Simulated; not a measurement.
in.yaml

```yaml
crystal:
  periodic: [false, false, false]
  atoms:
    - {symbol: W, position_ang: [0.000000, 0.000000, 0.181746]}
    - {symbol: N, position_ang: [0.000000, 0.000000, -2.011657]}
    - {symbol: H, position_ang: [0.000000, 0.839054, -2.597158]}
    - {symbol: H, position_ang: [0.000000, -0.839054, -2.597158]}
basis:
  gaussian: {orbitals: def2-SVP, point_charges: [{charge: 0.50, position_ang: [4.207, -0.293, -0.321]}]}
total_charge: 1
magnetization: {spin_polarized: false, initial_magnetization: 6}
correlation: {method: mp2, electrons: outside_noble_gas}
accuracy: high
```

```sh
$ dft run in.yaml --threads 1 --pin off --events-out ev --progress --plain --max-ram 2393MiB
```

Output:

```
1215 factors; integrals over basis functions are off by at most 3.0e-9 eV
mean field evaluation 1: about -3307.5220 eV, gradient 2.6e1 eV
mean field evaluation 2: about -3307.6432 eV, gradient 2.6e1 eV
mean field evaluation 4: about -3309.4975 eV, gradient 2.4e0 eV
mean field evaluation 8: about -3309.5353 eV, gradient 2.1e-1 eV
mean field evaluation 16: about -3309.5370 eV, gradient 1.4e-8 eV
mean field -3309.53704220 eV, -121.6232430160 hartree, gradient 2.2e-8 eV, S^2 12.000000; 2 other end points of the search recorded, 0 dependent functions left out
mean field evaluation 32: about -3309.7542 eV, gradient 4.6e-1 eV
5 core orbitals not correlated: weight in the atoms' cores, before any rotation towards them, 0.998 or more for the frozen orbitals, at most 0.001 for the correlated occupied ones
reference -3309.53704220 eV, -121.6232430160 hartree; 9, 3 occupied and 42, 48 virtual orbitals, 1215 factors
second order -5.20267942 eV of doubles, -0.07242484 eV of singles
Total energy: -3314.81214645 eV, -121.8170995218 hartree
```

Ran on 1 thread of Arm Neoverse V1, shared host: 1.5 s wall, 0.19 GiB peak host memory.
